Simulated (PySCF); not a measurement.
Gas-phase reaction: 2 C₃H₈O (1-propanol) + 3 AlH ⇌ 2 Al(CH₃)₂OH + AlH₃ + C₂H₂ (acetylene)

Computed with PySCF and rigid-rotor harmonic-oscillator thermochemistry at 1 bar. S°(298 K) at PBE0/def2-TZVP differs from the NASA 1993 table for C₃H₈O (1-propanol) (-22 J/mol/K); whether the harmonic model or the table's entry is off was not settled. † marks an energy on the PBE0/def2-TZVP geometry and frequencies; other levels use their own. MP2 and CCSD(T) freeze the core. 6-31G* has spherical d functions here. All species are closed-shell singlets. No R ln 2 is added for the mirror-image form of C₃H₈O (1-propanol). Methyl groups turn as free rotors in Al(CH₃)₂OH. Al(CH₃)₂OH, AlH₃: computed as isolated molecules; such fragments, hydroxides, amides, oligomers or adducts are transient or little studied in the gas. MP2 isn't extrapolated to the basis-set limit; its ΔH°(298 K) is -599.0 kJ in def2-SVP and -672.9 kJ in def2-TZVPP. CCSD(T) isn't extrapolated to the basis-set limit. The harmonic model lacks anharmonicity and excited electronic states, which grow with temperature; levels with a mode under 35 cm⁻¹ are left out. Internal rotation in C₃H₈O (1-propanol) is treated as a harmonic vibration of one conformer, which makes the entropy rough.

```tsv
level	ΔE electronic, kJ	ΔH°(298 K), kJ	ΔS°(298 K), J/K	ΔG°(2000 K), kJ
CCSD(T)/def2-SVP†	-484	-520	-66	-440
HF/6-31G*	-451	-495	-68	-412
HF/def2-TZVP†	-541	-577	-66	-497
M06-2X/def2-TZVP†	-580	-617	-66	-537
MP2/def2-SVP†	-562	-599	-66	-519
MP2/def2-TZVPP†	-636	-673	-66	-593
PBE/def2-TZVP†	-550	-586	-66	-506
PBE0/def2-QZVP†	-558	-595	-66	-515
PBE0/def2-SVP†	-495	-532	-66	-452
```
ΔH° is lowest at MP2/def2-TZVPP† and highest at HF/6-31G*. No reference value is set beside these.
